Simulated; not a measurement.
Born–Oppenheimer molecular dynamics of CH$_{9}$PSi (12 atoms, charge 0, multiplicity 1). It starts at the highest image of a converged band. Of that band: Beside the main top the profile has a ripple of under 15 meV (maxima at images 4, 8), which may be a very shallow well or noise. A structure lower than the first end lies on the path between it and the top, so the climb from that side starts below the end, which may itself be a saddle point or a shallow side well. Neighbouring images differ by up to 2.9 eV, so the band resolves the path poorly. A vibrational analysis at the climbing image gives one clearly imaginary mode, 1411i cm⁻¹: a first-order saddle point.

These are results of RKS B3LYP-D4/def2-SVP, not measurements.

```yaml
ensemble: NVE (velocity Verlet)
time_step: 0.5 fs
steps_asked: 200
starting_velocities_drawn_for: 300 K
seed: 4813
```

First frame:

```xyz
12
Properties=species:S:1:pos:R:3
Si -0.305 -0.003 0.143
C 0.199 0.133 2.302
H -0.424 0.225 3.209
H 0.712 -0.838 2.313
H 0.908 0.970 2.253
H 1.196 -0.113 0.001
H -0.630 1.203 -0.665
H -0.810 -1.339 -0.253
P -2.865 0.502 1.151
H -3.135 0.204 -0.220
H -3.095 -0.852 1.568
H -0.966 0.290 1.656
```

(1) What does the run give?

(2) What happens to the structure?

(3) How do temperature and energy run in time?

Results:

(1) All steps were run.

```json
{
  "steps done": "200",
  "time covered": "100 fs",
  "mean temperature over the second half": "2505 K",
  "spread of the potential energy over the second half": "11.8 meV per atom",
  "mean potential energy of the second half above the start": "-237.5 meV per atom"
}
```

The conserved energy stayed within 0.12 meV per atom of its start (net change 0.073 meV per atom), so the integration is sound. The kinetic energy rose, since the run started high on the potential surface and went downhill. It ends in pieces (CH4 + H5PSi), so much of that is their flight and rotation, not heat. A run of 0.1 ps of so small a system gives no equilibrium averages. The orbitals stay closed-shell, which can raise the energy where a bond breaks towards radicals; this wasn't checked here.

(2) Between its relaxed ends the band would form Si1–P9, C2–H12 and break Si1–C2, P9–H12. These pairs go: Si1–P9 2.80 → 2.67 Å, C2–H12 1.34 → 1.08 Å, Si1–C2 2.22 → 6.96 Å, P9–H12 1.98 → 6.65 Å. In the last frame they stand as after the step (other bonds may differ from the relaxed reactants and products). Also parted: Si1–H12 1.68 → 7.63 Å. It ends as CH4 + H5PSi. Pairs count as bonded within 1.25 times the sum of covalent radii (0.12 Å more for H–H). The details hang on the random start.

(3) 
```csv
time (fs),T (K),potential energy less start (eV),conserved less start (meV/atom)
0,300,0.000,0.00
5,202,0.128,0.05
10,144,0.202,0.09
15,221,0.103,0.06
20,460,-0.207,0.04
25,842,-0.700,0.06
30,1424,-1.453,0.02
35,1981,-2.172,0.00
40,2439,-2.765,0.02
45,2710,-3.115,0.02
50,2669,-3.062,0.02
55,2495,-2.837,0.04
60,2417,-2.736,0.05
65,2448,-2.776,0.05
70,2576,-2.942,0.02
75,2661,-3.051,0.03
80,2637,-3.020,0.08
85,2539,-2.894,0.07
90,2436,-2.760,0.06
95,2317,-2.606,0.11
100,2301,-2.586,0.07
```

Time of the run: 4.6 min on 2 threads of Arm Neoverse V2 (shared host), peak memory 0.19 GiB.
